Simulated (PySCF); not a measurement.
`C[S@@+]1CC[C@@H]1F`, [C$_{4}$H$_{8}$FS]+, charge +1

Geometry:
```csv
atom,x (Å),y (Å),z (Å)
C1,1.922,-0.230,0.399
S2,0.714,-0.283,-0.941
C3,-0.730,-1.103,-0.144
C4,-1.501,0.207,0.051
C5,-0.418,1.152,-0.473
F6,-0.760,1.857,-1.554
H7,2.418,-1.198,0.441
H8,1.450,-0.007,1.351
H9,2.663,0.528,0.155
H10,-0.444,-1.618,0.768
H11,-1.196,-1.808,-0.829
H12,-2.396,0.270,-0.568
H13,-1.789,0.408,1.082
H14,0.065,1.826,0.240
```

Total charge +1.

Level of theory: PySCF 2.14.0, TDDFT CAM-B3LYP/aug-cc-pVDZ circular dichroism and optical rotation, one conformer, gas phase. Geometry: GFN2-xTB.

Stereocentres: S2 S, C5 R.

Give the optical rotatory dispersion at 633, 589.3, 546, 436, 405, 365, 355 nm.

[α] in deg dm⁻¹ (g/mL)⁻¹:
```
λ (nm)  origin-invariant length gauge  modified velocity gauge  length gauge (centre of mass)  isotropic polarisability (au)
   633                          -84.9                    -86.7                          -84.3                           62.4
 589.3                         -101.3                   -103.4                         -100.6                           62.6
   546                         -123.0                   -125.5                         -122.2                           62.8
   436                         -229.2                   -233.4                         -227.9                           63.7
   405                         -287.0                   -292.1                         -285.6                           64.2
   365                         -404.2                   -410.8                         -402.3                           64.9
   355                         -445.5                   -452.6                         -443.6                           65.1
```

And for the mirror image at 589.3 nm?

+101.3 deg dm⁻¹ (g/mL)⁻¹ (origin-invariant length gauge): the same size and the opposite sign.

What is the molar rotation [Φ] = [α]·M/100 of the geometry above at 589.3 nm?

With M = 107.17 g/mol, -108.5 deg cm² dmol⁻¹ (origin-invariant length gauge).

The first excitation lies at 6.67 eV (186 nm) with R = -46.6 × 10⁻⁴⁰ esu² cm² (velocity form).

Run time: the PySCF run behind this (14 atoms in its input) took 65 s on one thread of Intel Xeon Platinum 8488C, with a peak memory of 0.92 GiB. The host was shared with other jobs.
